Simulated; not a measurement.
# C₂H₂O₃: geometry optimisation

Aim: relax C₂H₂O₃ at this level.

Method: RKS wB97M-V/def2-SVPD; program: unnamed code.

2 further runs of the same task are left out: 2 set aside as unsound or not needed.

## (1) The system as given

7 atoms, charge 0, spin multiplicity 1.

Atoms are counted from 1 here; the program's logs count them from 0.

Bond lengths: C1–O2 1.213 Å, C1–H3 1.125 Å, C1–H4 1.125 Å, O5–C6 1.173 Å, C6–O7 1.176 Å. Angles: O2–C1–H3 121.7°, O2–C1–H4 121.7°, H3–C1–H4 116.6°, O5–C6–O7 177.8°.

As a file:

```
C     0.0913   -0.1387   -1.4900
O     0.9021    0.3110   -0.7072
H    -0.9129   -0.5155   -1.1503
H     0.3048   -0.2003   -2.5924
O     0.8087    0.6980    2.4620
C    -0.1212    0.1828    1.9669
O    -1.0728   -0.3374    1.5111
```

## (2) Relaxation

File input.yaml:

```yaml
crystal:
  periodic: [false, false, false]
  atoms:
    - { symbol: C, position_ang: [0.091258, -0.138652, -1.490014] }
    - { symbol: O, position_ang: [0.902115, 0.310971, -0.70722] }
    - { symbol: H, position_ang: [-0.912895, -0.515531, -1.150343] }
    - { symbol: H, position_ang: [0.304841, -0.200304, -2.592391] }
    - { symbol: O, position_ang: [0.808663, 0.697989, 2.461984] }
    - { symbol: C, position_ang: [-0.121186, 0.182796, 1.966862] }
    - { symbol: O, position_ang: [-1.072796, -0.337368, 1.511122] }
basis:
  gaussian: { orbitals: def2-SVPD }
hamiltonian:
  xc: { name: wB97M-V }
output:
  forces: true
relax:
  f_tol: 0.003
  max_steps: 120
```

The run is started by

```
> dft run input.yaml --threads 1 --pin off --max-ram 2560MiB --backend cpu --events-out ev --progress --plain --runs-dir out
```

The log of the run, cut to the lines that bear on the results:

```text
Warning: RAYON_NUM_THREADS=1 ignored (pool sized by the plan → 1); use --threads N
[...]
Functional definition: wB97M-V
[...]
  gx(w, u) = 1 - cx + cx01*u + cx10*w
  gss(w, u) = css00 + css04*u^4 + css10*w + css20*w^2 + css43*w^4*u^3
  gos(w, u) = cos00 + cos10*w + (cos20 + cos21*u)*w^2 + (cos60 + cos61*u)*w^6
[...]
      + integral(e_c_pw_mod_opposite_spin*gos(b97_w_opposite, b97_u_opposite)) + vv10(b, c)
1021 factors; their error is unknown
415 factors; integrals over basis functions are off by at most 6.7e-7 eV
[...]
mean field -8239.43211086 eV, -302.7935451866 hartree, gradient 4.2e-5 eV, S^2 0.000000; 0 other end points of the search recorded, 0 dependent functions left out
[...]
reference -8239.43216788 eV, -302.7935472819 hartree; 19, 19 occupied and 106, 106 virtual orbitals, 1021 factors
relax step   1: F+E_penalty+E_count = -8239.43211086 eV  Δ(F+E_penalty+E_count) = +0.000e0 eV  max|allowed force component| = 1.175e0 eV/Å  Δτ_max = 0.0000 Å  (31 SCF iters, accepted)
[...]
relax step   3: F+E_penalty+E_count = -8239.46396489 eV  Δ(F+E_penalty+E_count) = -5.458e-3 eV  max|allowed force component| = 2.182e-1 eV/Å  Δτ_max = 0.0729 Å  (37 SCF iters, accepted)
[...]
relax step   5: F+E_penalty+E_count = -8239.38474263 eV  Δ(F+E_penalty+E_count) = +7.948e-2 eV  max|allowed force component| = 1.120e0 eV/Å  Δτ_max = 0.1508 Å  (45 SCF iters, rejected (line search))
[...]
relax step   9: F+E_penalty+E_count = -8239.46592482 eV  Δ(F+E_penalty+E_count) = -2.174e-5 eV  max|allowed force component| = 2.187e-2 eV/Å  Δτ_max = 0.0174 Å  (39 SCF iters, accepted)
[...]
relax step  10: F+E_penalty+E_count = -8239.46594272 eV  Δ(F+E_penalty+E_count) = -1.790e-5 eV  max|allowed force component| = 1.048e-2 eV/Å  Δτ_max = 0.0033 Å  (40 SCF iters, accepted)
[...]
relax step  11: F+E_penalty+E_count = -8239.46594917 eV  Δ(F+E_penalty+E_count) = -6.450e-6 eV  max|allowed force component| = 6.624e-4 eV/Å  Δτ_max = 0.0016 Å  (30 SCF iters, accepted)
1021 factors; their error is unknown
415 factors; integrals over basis functions are off by at most 6.4e-7 eV
[...]
mean field -8239.46594917 eV, -302.7947887214 hartree, gradient 1.5e-5 eV, S^2 0.000000; 1 other end points of the search recorded, 0 dependent functions left out
[...]
reference -8239.46600556 eV, -302.7947907937 hartree; 19, 19 occupied and 106, 106 virtual orbitals, 1021 factors
Total energy: -8239.46600556 eV, -302.7947907937 hartree
Atom 0 at     0.083887    -0.141673    -1.454383 Å, force     0.000134    -0.000006     0.000662 eV/Å
Atom 1 at     0.869505     0.314781    -0.665732 Å, force    -0.000259    -0.000089    -0.000386 eV/Å
Atom 2 at    -0.896772    -0.548684    -1.125248 Å, force     0.000066    -0.000031    -0.000266 eV/Å
Atom 3 at     0.307450    -0.174412    -2.542230 Å, force     0.000060     0.000082    -0.000165 eV/Å
Atom 4 at     0.815031     0.671825     2.410556 Å, force    -0.000227    -0.000240    -0.000232 eV/Å
Atom 5 at    -0.113802     0.185121     1.916113 Å, force     0.000354     0.000348     0.000415 eV/Å
Atom 6 at    -1.065299    -0.307057     1.460923 Å, force    -0.000127    -0.000063    -0.000028 eV/Å
Dipole moment:    -0.298283    -0.186103    -0.402856 e Å
```

Run time: 2.3 min. Hardware: 1 thread of Arm Neoverse V2, shared host; peak memory 0.33 GiB.

Along the way: (the energy doesn't fall at every step)

| step | energy from step 1 (eV) | largest force component (eV/Å) |
| --- | --- | --- |
| 1 | 0.0000 | 1.1745 |
| 2 | -0.0264 | 0.1478 |
| 3 | -0.0319 | 0.2182 |
| 4 | -0.0321 | 0.2099 |
| 5 | 0.0474 | 1.1203 |
| 6 | -0.0332 | 0.0911 |
| 7 | -0.0338 | 0.0029 |
| 8 | -0.0336 | 0.0489 |
| 9 | -0.0338 | 0.0219 |
| 10 | -0.0338 | 0.0105 |
| 11 | -0.0338 | 0.0007 |

Distances of close pairs at the start and the end, largest changes first:

```
 bond  before (Å)  after (Å)  change (Å)
C1–H4       1.125      1.111      -0.014
C1–H3       1.125      1.112      -0.013
O5–C6       1.173      1.159      -0.013
C6–O7       1.176      1.164      -0.012
C1–O2       1.213      1.203      -0.010
```

## (3) What came out

```
             quantity      value
        energy gained  0.0338 eV
root mean square move    0.052 Å
        dipole moment     2.57 D
```

Bond lengths: C1–O2 1.203 Å, C1–H3 1.112 Å, C1–H4 1.111 Å, O5–C6 1.159 Å, C6–O7 1.164 Å. Angles: O2–C1–H3 121.4°, O2–C1–H4 121.4°, H3–C1–H4 117.2°, O5–C6–O7 177.8°. No frequencies were computed here.
